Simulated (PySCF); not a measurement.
Zinc-blende BP: correlation energy from several methods in one and the same small orbital space (PySCF; 2 atoms at the zone centre, 8 electrons in 58 orbitals, empty ones MP2 natural orbitals of a TZ basis, lattice constant set to 6.807 Å). Its volume lies 237 % above that of the crystal's usual cell. It tests the methods against each other and lies far from the crystal's limit.

CCSD(T) gives -4.5784 eV per atom.

### Question
What share of it do MP2, CCSD recover?

### Answer
MP2 70.8 %; CCSD 82.8 %.

```tsv
method	E_corr (eV per atom)	share of CCSD(T) (%)	difference (meV)
MP2	-3.2433	70.8	1335
CCSD	-3.7916	82.8	787
CCSD(T)	-4.5784	100.0	0
```

MP2 and (T) use filled levels shifted down by the Madelung term, which in so small a cell is a large part of the gap, so these rows hang on it.

CCSD(T) is the highest level reached here, not an exact value. With bonds stretched this far, a single-determinant reference is poor and perturbative triples can be well off, so these shares don't carry over to BP at its usual volume.
